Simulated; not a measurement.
Input:

Input:
```yaml
crystal:
  periodic: [false, false, false]
  atoms:
    - {symbol: O, position_ang: [-0.01575076, 0.07347674, 1.18707993]}
    - {symbol: C, position_ang: [-0.00126433, 1.11753845, 0.36818709]}
    - {symbol: C, position_ang: [-0.00843004, -1.04295283, 0.36965169]}
    - {symbol: C, position_ang: [0.01530910, 0.78915281, -0.94253072]}
    - {symbol: C, position_ang: [0.01032913, -0.65389182, -0.92716625]}
    - {symbol: H, position_ang: [-0.01836279, -1.99159424, 0.87398983]}
    - {symbol: H, position_ang: [0.02892908, 1.44704524, -1.79191591]}
    - {symbol: H, position_ang: [0.01977666, -1.30234448, -1.78756417]}
basis:
  gaussian:
    orbitals: def2-SVP
hamiltonian:
  xc: {name: PBE0}
magnetization: {spin_polarized: true, initial_magnetization: 1}
```

**Question.** Which total energy does the run end on?

**Answer.** -228.89605 Eh (PBE0/def2-SVP). The basis has 85 functions.

It need not be the lowest isomer of its formula.
